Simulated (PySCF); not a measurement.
Ranking problems on computed properties.

All species are isolated and taken at one optimised geometry (atoms past krypton carry core potentials, spin–orbit coupling is left out); the electronic structure was computed with PySCF and density fitting.

The conformers computed, where there is a choice (atom-mapped SMILES and torsion angles):
- `[NH2:1][c:2]1[cH:3][cH:4][cH:5][c:6]([Br:7])[cH:8]1`: H–N1–C2–C3 -21°, H–N1–C2–C3 -162°
- `[SiH3:1][O:2][SiH2:3][GeH2:4][GeH3:5]`: Si1–O2–Si3–Ge4 -5°, O2–Si3–Ge4–Ge5 60°
- `[CH2:1]=[CH:2][GeH:3]1[CH2:4][CH2:5][CH2:6]1`: C1–C2–Ge3–C4 135°
- `[O:1]=[C:2]=[CH:3][OH:4]`: H–O4–C3–C2 -106°
- `[CH3:1][O:2][C:3]([O:4][CH3:5])([O:6][CH3:7])[O:8][CH3:9]`: C1–O2–C3–O4 -54°, O2–C3–O4–C5 175°, O2–C3–O6–C7 65°, O2–C3–O8–C9 53°

Task: Rank by smallest rotational constant, lowest first (PBE0-D3(BJ)/def2-SVP).
A. `[SiH3]O[SiH2][GeH2][GeH3]`
B. `C=CC#N`
C. `NC1=CC(Br)=CC=C1`
D. `[H]/N=C\C#C`
E. `c1cc(oc1)B`

Result: A (0.541 GHz), C (0.623 GHz), E (2.648 GHz), D (4.449 GHz), B (4.506 GHz).

Task: Rank by lowest triplet excitation (Tamm–Dancoff), highest first (TDA CAM-B3LYP/def2-SVPD at PBE0-D3(BJ)/def2-SVP geometries).
A. `[In]([CH2]C)([CH2]C)[O]CC`
B. `O=C=CO`
C. `O=C1C=CC=CC1=O`
D. `C=[CH][GeH]1[CH2]C[CH2]1`
E. `[SiH3]O[SiH2][GeH2][GeH3]`

Result: E (5.59 eV), A (4.46 eV), D (4.18 eV), B (2.60 eV), C (1.64 eV).

Task: By how much do the two ends of that ranking differ?

Result: By 3.95 eV, between `[SiH3]O[SiH2][GeH2][GeH3]` and `O=C1C=CC=CC1=O`.

Task: Rank by lowest singlet excitation, lowest first (TDDFT CAM-B3LYP/def2-SVPD at PBE0-D3(BJ)/def2-SVP geometries).
A. `CC[O][In]([CH2]C)[CH2]C`
B. `O=C=CO`
C. `Bc1ccco1`
D. `C=CC#N`
E. `[F][Ge]([F])([F])([F])(<-[PH3])<-[PH3]`
F. `C=[CH][GeH]1[CH2]C[CH2]1`
G. `O(C(OC)(OC)OC)C`
H. `C1C(C(=O)C=CC=1)=O`

Result: H (2.10 eV), B (3.01 eV), A (4.67 eV), C (4.94 eV), F (6.19 eV), D (6.40 eV), E (7.58 eV), G (8.03 eV).

Task: Give the two extremes of that set as wavelengths.

Result: `O=C1C=CC=CC1=O`: 591 nm; `COC(OC)(OC)OC`: 154 nm.

Task: Rank by dipole moment, lowest first (CAM-B3LYP/def2-SVPD at PBE0-D3(BJ)/def2-SVP geometries).
A. `O=C1C=CC=CC1=O`
B. `BC1=CC=CO1`
C. `[SiH3]O[SiH2][GeH2][GeH3]`
D. `C=[CH][GeH]1[CH2]C[CH2]1`
E. `O=C=CO`

Result: C (0.23 D), D (0.48 D), E (2.15 D), B (2.30 D), A (5.87 D).

Task: By how much do the two ends of that ranking differ?

Result: By 5.64 D, between `O=C1C=CC=CC1=O` and `[SiH3]O[SiH2][GeH2][GeH3]`.

Task: Rank by HOMO–LUMO gap, highest first (CAM-B3LYP/def2-SVPD at PBE0-D3(BJ)/def2-SVP geometries).
A. `O=C1C=CC=CC1=O`
B. `C(=C=O)O`
C. `C=[CH][GeH]1[CH2]C[CH2]1`
D. `[CH2]([In]([CH2]C)[O]CC)C`
E. `COC(OC)(OC)OC`
F. `[F][Ge]([F])([F])([F])(<-[PH3])<-[PH3]`
G. `BC1=CC=CO1`
H. `[H]/N=C\C#C`

Result: E (10.86 eV), F (10.62 eV), C (9.20 eV), H (9.09 eV), D (7.95 eV), B (7.70 eV), G (7.58 eV), A (6.19 eV).

Task: Rank by vertical ionisation energy, highest first (ΔSCF CAM-B3LYP/def2-SVPD at PBE0-D3(BJ)/def2-SVP geometries).
A. `C=CC#N`
B. `[H]/N=C\C#C`
C. `C=[CH][GeH]1[CH2]C[CH2]1`
D. `O=C=CO`
E. `O(C)C(OC)(OC)OC`

Result: A (10.87 eV), B (10.61 eV), E (10.22 eV), D (9.42 eV), C (9.31 eV).

Wall times: PBE0-D3(BJ)/def2-SVP geometry optimisation (5 runs, 7 to 15 atoms), 4 s to 3.9 min each; TDDFT CAM-B3LYP/def2-SVPD (10 runs, 6 to 23 atoms), 11 s to 6.3 min each. They ran on one thread of various AMD EPYC and Arm Neoverse processors (where recorded). Each time covers all that its run computed. Some hosts were shared with other jobs, which can slow a run.
